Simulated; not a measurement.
Input file:

```yaml
crystal:
  periodic: [false, false, false]
  atoms:
    - {symbol: F, position_ang: [-0.045817, -1.427113, -0.000001]}
    - {symbol: Ge, position_ang: [0.014783, 0.182489, -1.197682]}
    - {symbol: Ge, position_ang: [0.014783, 0.182488, 1.197682]}
    - {symbol: H, position_ang: [-1.267168, 0.596209, 0.000000]}
basis:
  gaussian: {orbitals: cc-pVTZ}
magnetization: {spin_polarized: false, initial_magnetization: 2}
correlation: {method: ccsd_t, electrons: outside_noble_gas}
```

```sh
$ dft run in.yaml --threads 2 --pin off --events-out ev --progress --plain --max-ram 24576MiB --backend cuda --devices 0, --max-vram 18GiB
```

Log:

```
846 factors; integrals over basis functions are off by at most 9.5e-4 eV
mean field evaluation 1: about -115667.4334 eV, gradient 2.9e1 eV
mean field evaluation 2: about -115667.4389 eV, gradient 2.9e1 eV
mean field evaluation 4: about -115669.2819 eV, gradient 1.8e0 eV
mean field evaluation 8: about -115669.3384 eV, gradient 8.7e-3 eV
mean field evaluation 16: about -115669.3384 eV, gradient 2.0e-3 eV
mean field evaluation 32: about -115670.0056 eV, gradient 2.9e-6 eV
mean field evaluation 64: about -115669.3924 eV, gradient 6.3e-1 eV
mean field evaluation 96: about -115669.8837 eV, gradient 1.5e0 eV
mean field evaluation 128: about -115669.3384 eV, gradient 1.6e-3 eV
mean field evaluation 160: about -115667.0027 eV, gradient 6.2e-1 eV
mean field evaluation 192: about -115670.0056 eV, gradient 6.9e-3 eV
mean field evaluation 224: about -115666.9922 eV, gradient 3.1e-4 eV
mean field evaluation 256: about -115666.0727 eV, gradient 1.6e0 eV
mean field evaluation 288: about -115666.2045 eV, gradient 2.2e-2 eV
mean field evaluation 320: about -115667.1122 eV, gradient 6.0e0 eV
mean field evaluation 352: about -115666.6788 eV, gradient 2.7e-4 eV
mean field -115670.00561080 eV, -4250.7943022512 hartree, gradient 2.3e-6 eV, S^2 2.000000; 15 other end points of the search recorded, 0 dependent functions left out
mean field evaluation 384: about -115667.5258 eV, gradient 2.1e1 eV
mean field evaluation 416: about -115669.6749 eV, gradient 1.4e0 eV
determinant -115670.00561080 eV, -4250.7943022512 hartree, with singles and doubles -115682.70896163 eV, -4251.2611417833 hartree
determinant -115669.33840138 eV, -4250.7697827572 hartree, with singles and doubles -115682.34631777 eV, -4251.2478148674 hartree
determinant -115668.58358811 eV, -4250.7420438811 hartree, with singles and doubles -115681.41531652 eV, -4251.2136012025 hartree
determinant -115666.99216632 eV, -4250.6835602090 hartree, with singles and doubles -115680.04926389 eV, -4251.1633996943 hartree
determinant -115666.67881181 eV, -4250.6720446433 hartree, with singles and doubles -115679.62165038 eV, -4251.1476851877 hartree
determinant -115666.56070235 eV, -4250.6677042006 hartree, with singles and doubles -115679.76098765 eV, -4251.1528057378 hartree
determinant -115670.00561080 eV, -4250.7943022512 hartree, with singles and doubles -115682.64059676 eV, -4251.2586294209 hartree
determinant -115669.33840138 eV, -4250.7697827572 hartree, with singles and doubles -115682.26579720 eV, -4251.2448557910 hartree
mean field evaluation 448: about -115669.7660 eV, gradient 8.0e0 eV
29 core orbitals not correlated: weight in the atoms' cores, before any rotation towards them, 0.947 or more for the frozen orbitals, at most 0.058 for the correlated occupied ones
reference -115670.00561080 eV, -4250.7943022512 hartree; 9, 7 occupied and 92, 94 virtual orbitals, 846 factors
second order -11.93298845 eV of doubles, -0.09409790 eV of singles
cycle   1  -12.63498300 eV  change    3.0e-6 eV  update   4.2e-6
perturbative correction -0.52861790 eV, -0.0194263494 hartree
Total energy: -115683.16921170 eV, -4251.2780556616 hartree
```

Ran on 2 threads of AMD EPYC 7R13 with a shared H100 80 GB, shared host: 21 s wall, 0.86 GiB peak host memory.
